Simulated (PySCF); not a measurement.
Compound: C₅H₁₀S.
Bonds: C1–C2, C2–S3, S3–C4, C4–C5, C5–C6, C4–C6. Hydrogens: H7, H8, H9 on C1; H10, H11 on C2; H12 on C4; H13, H14 on C5; H15, H16 on C6.

Computed, not measured: core-valence-separated Tamm–Dancoff BHandHLYP/aug-pcX-1 (pcseg-1 on H, def2-SVPD on S) in PySCF, non-relativistic, gas phase, PBE0-D3(BJ)/def2-SVP geometry. The energies are unshifted.

What does the C 1s absorption edge look like?

```csv
E (eV),f,core hole on,main final orbital
285.37,0.0093,C1,LUMO (67 %)
285.74,0.0491,C2,spread
285.83,0.0110,C5,LUMO (50 %)
285.89,0.0118,C6,LUMO+1 (59 %)
286.10,0.0244,C1,spread
286.13,0.0301,C4,spread
286.16,0.0263,C5,spread
286.21,0.0269,C1,spread
286.23,0.0266,C6,spread
286.26,0.0201,C2,LUMO (42 %)
286.45,0.0173,C4,LUMO+1 (34 %)
286.50,0.0067,C1,spread
286.52,0.0238,C5,spread
286.57,0.0413,C6,spread
286.77,0.0030,C5,LUMO+1 (55 %)
286.78,0.0311,C2,spread
286.84,0.0091,C6,LUMO (44 %)
287.01,0.0073,C6,LUMO+5 (33 %)
287.09,0.0140,C5,spread
287.21,0.0001,C1,spread
287.23,0.0231,C4,spread
287.34,0.0019,C2,LUMO+2 (46 %)
287.36,0.0044,C1,LUMO+2 (36 %)
```

The first line with a tenth or more of the strongest one's intensity is at 285.37 eV (f = 0.009), with the hole on C1 (methyl carbon). The strongest listed is at 285.74 eV (f = 0.049; C2).

Roots within 0.03 eV whose holes lie on the same, on equivalent or on shared atoms are summed into one line, and the highest roots are left out, as the search may have cut off their partners. Final orbitals are the ground state's empty Kohn–Sham orbitals.

What are the wavelength and the wavenumber of the 286.13 eV line?

λ = 12398.42 eV Å/286.13 eV = 43.331 Å; 2.3078 × 10⁶ cm⁻¹.

The ionisation thresholds weren't computed; near and above them a finite basis only mimics Rydberg series and continuum.

The values belong to the conformer `[CH3:1][CH2:2][S:3][CH:4]1[CH2:5][CH2:6]1`: C1–C2–S3–C4 68°, C2–S3–C4–C5 71°.

The PySCF run behind this (16 atoms in its input) took 57 s (wall time) on one thread (processor not recorded).
